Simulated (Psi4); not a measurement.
**HF/STO-3G run of BH5S (B(H2S)H3)**

What is the energy change on altering one bond length of BH5S (B(H2S)H3) at HF/STO-3G? 

The results are computed with Psi4 1.11.

2 further runs of the same task are left out: 2 set aside as unsound or not needed.

## Step 1: The system as given

BH5S has 7 atoms, charge 0, and is taken as a singlet. SMILES: `[H]B([H])([H])<-S`. The shape is that of a GFN2-xTB optimisation.

Bond lengths: B1–S2 2.040 Å, S2–H3 1.336 Å, S2–H4 1.337 Å, B1–H5 1.181 Å, B1–H6 1.184 Å, B1–H7 1.181 Å. Angles: B1–S2–H3 98.0°, B1–S2–H4 98.0°, S2–B1–H5 102.5°, S2–B1–H6 103.4°, S2–B1–H7 102.5°, H3–S2–H4 92.0°, H5–B1–H6 115.4°, H5–B1–H7 114.9°, H6–B1–H7 115.4°.

## Step 2: Energy and forces at HF/STO-3G

Input file run_ase.py:

```python
import numpy as np
from ase.calculators.psi4 import Psi4
from ase import Atoms

atoms = Atoms(['B', 'S', 'H', 'H', 'H', 'H', 'H'], positions=[
    [0.127630, -0.217240, -0.817090],
    [0.134050, -0.231310, 1.222430],
    [0.506250, 1.037510, 1.415020],
    [-1.154430, 0.067690, 1.414850],
    [1.280190, -0.216980, -1.075620],
    [-0.453000, 0.779570, -1.081760],
    [-0.440700, -1.219250, -1.077830],
])
calc = Psi4(atoms=atoms, method='hf', basis='STO-3G', memory='1600MB', num_threads=1, charge=0, multiplicity=1, label='calc')
calc.psi4.set_options({'puream': True, 'e_convergence': 1e-09, 'd_convergence': 1e-08, 'scf_type': 'pk'})
atoms.calc = calc

forces = atoms.get_forces()
print(f'energy: {atoms.get_potential_energy():.6f} eV')
print('forces / eV A^-1')
print(np.round(forces, 5))
```

Command:

```bash
$ python run_ase.py
```

calc.dat:

```text
[...]
  Running in c1 symmetry.
[...]
  Nuclear repulsion =   54.189536805307483
[...]
  Multiplicity = 1
[...]
  Nalpha       = 13
  Nbeta        = 13
[...]
    Number of basis functions: 19
[...]
   @RHF iter   1:  -420.39756027386102   -1.82264e+00   7.39644e-03 ADIIS/DIIS
[...]
   @RHF iter   9:  -420.42484574536968   -9.09495e-13   2.67086e-09 DIIS
[...]
    Orbital Energies [Eh]
    ---------------------
    Doubly Occupied:
       1A    -90.929211     2A     -8.812826     3A     -7.305059
       4A     -6.445087     5A     -6.443514     6A     -6.440939
       7A     -1.009195     8A     -0.636563     9A     -0.596449
      10A     -0.496633    11A     -0.393142    12A     -0.384498
      13A     -0.372613
[...]
  @RHF Final Energy:  -420.42484574536968
   => Energetics <=
    Nuclear Repulsion Energy =             54.1895368053074833
    One-Electron Energy =                -688.6973055321086576
    Two-Electron Energy =                 214.0829229814314658
    Total Energy =                       -420.4248457453696801
[...]
 Multipole Moments:
 ------------------------------------------------------------------------------------
     Multipole            Electronic (a.u.)      Nuclear  (a.u.)        Total (a.u.)
 ------------------------------------------------------------------------------------
 L = 1.  Multiply by 2.5417464519 to convert [e a0] to [Debye]
 Dipole X            :          0.5099774           -0.7884651           -0.2784877
 Dipole Y            :         -0.8785340            1.3525114            0.4739774
 Dipole Z            :          3.6240447           -1.8924657            1.7315790
 Magnitude           :                                                    1.8167487
[...]
  -Total Gradient:
     Atom            X                  Y                   Z
    ------   -----------------  -----------------  -----------------
       1       -0.001980771094     0.003367474188     0.011123383549
       2        0.005649486508    -0.009263819208     0.005006227016
       3       -0.002824759663     0.002548401070    -0.002025110667
       4       -0.001114646978     0.003771973497    -0.001933835689
       5        0.014712794711    -0.000765758261    -0.003488172909
       6       -0.007857654513     0.013434133763    -0.005136593652
       7       -0.006584448971    -0.013092405050    -0.003545897643
[...]
```

Standard output:

```text
energy: -11440.342772 eV
forces / eV A^-1
[[ 0.10186 -0.17316 -0.57199]
 [-0.29051  0.47636 -0.25743]
 [ 0.14525 -0.13104  0.10414]
 [ 0.05732 -0.19396  0.09944]
 [-0.75656  0.03938  0.17937]
 [ 0.40406 -0.69081  0.26413]
 [ 0.33859  0.67324  0.18234]]
```

Run time: 2.8 s. Hardware: 1 thread of Intel Xeon Platinum 8488C (Sapphire Rapids), shared host; peak memory 0.19 GiB.

## Step 3: The distorted shape: the energy at HF/STO-3G

Input file job.py:

```python
import psi4

psi4.set_memory(1600000000)
psi4.set_num_threads(1)
psi4.set_output_file('output.dat', False)

m = psi4.geometry("""
0 1
B      0.122494    -0.205984    -2.448664
S      0.134050    -0.231310     1.222430
H      0.506250     1.037510     1.415020
H     -1.154430     0.067690     1.414850
H      1.275054    -0.205724    -2.707194
H     -0.458136     0.790826    -2.713334
H     -0.445836    -1.207994    -2.709404
symmetry c1
""")

options = {'puream': True, 'e_convergence': 1e-09, 'd_convergence': 1e-08, 'scf_type': 'pk'}
psi4.set_options(options)

E = psi4.energy('scf/STO-3G')
print(f'total energy {E:.8f} hartree = {E * 27.211386:.5f} eV')
```

Command:

```bash
$ python job.py
```

output.dat:

```text
[...]
  Running in c1 symmetry.
[...]
  Nuclear repulsion =   40.196306602234280
[...]
  Multiplicity = 1
[...]
  Nalpha       = 13
  Nbeta        = 13
[...]
    Number of basis functions: 19
[...]
   @RHF iter   1:  -420.32565577407348   -1.92416e+00   1.05842e-02 DIIS/ADIIS
[...]
   @RHF iter   9:  -420.36488316016982   -4.54747e-13   3.42099e-09 DIIS
[...]
    Orbital Energies [Eh]
    ---------------------
    Doubly Occupied:
       1A    -90.757449     2A     -8.659871     3A     -7.408161
       4A     -6.292292     5A     -6.290197     6A     -6.286854
       7A     -0.907396     8A     -0.663284     9A     -0.513885
      10A     -0.450523    11A     -0.449259    12A     -0.406192
      13A     -0.290995
[...]
  @RHF Final Energy:  -420.36488316016982
   => Energetics <=
    Nuclear Repulsion Energy =             40.1963066022342801
    One-Electron Energy =                -662.3696612118703797
    Two-Electron Energy =                 201.8084714494663672
    Total Energy =                       -420.3648831601697680
[...]
 Multipole Moments:
 ------------------------------------------------------------------------------------
     Multipole            Electronic (a.u.)      Nuclear  (a.u.)        Total (a.u.)
 ------------------------------------------------------------------------------------
 L = 1.  Multiply by 2.5417464519 to convert [e a0] to [Debye]
 Dipole X            :          0.5899123           -0.7923683           -0.2024560
 Dipole Y            :         -1.0150664            1.3610656            0.3459992
 Dipole Z            :          3.5718634           -3.1324037            0.4394597
 Magnitude           :                                                    0.5948350
[...]
```

Standard output:

```text
total energy -420.36488316 hartree = -11438.71110 eV
```

Wall time 2.9 s (1 thread of Intel Xeon Platinum 8488C (Sapphire Rapids), shared host); peak memory 0.18 GiB.

## Step 4: Outcome

At HF/STO-3G:

| quantity | value |
| --- | --- |
| first shape: total energy | -420.42485 Eh |
| first shape: dipole moment | 4.62 D |
| first shape: HOMO energy | -10.14 eV |
| first shape: LUMO energy | 10.17 eV |
| first shape: HOMO–LUMO gap | 20.31 eV |
| first shape: largest force on an atom | 0.843 eV/Å |
| distorted shape: total energy | -420.36488 Eh |
| distorted shape: dipole moment | 1.51 D |
| distorted shape: HOMO energy | -7.92 eV |
| distorted shape: LUMO energy | 6.09 eV |
| distorted shape: HOMO–LUMO gap | 14.01 eV |
| energy change with the B1–S2 bond stretched from 2.040 to 3.671 Å | 1.632 eV |

What this shows: With the B1–S2 bond stretched from 2.040 to 3.671 Å the energy rises by 1.63 eV (38 kcal/mol). The first shape isn't relaxed at this level, so the change isn't measured from a minimum. The minimal basis adds a large error of its own. The largest force (first shape) is 0.84 eV/Å: the shape isn't a stationary point for this species at this level.
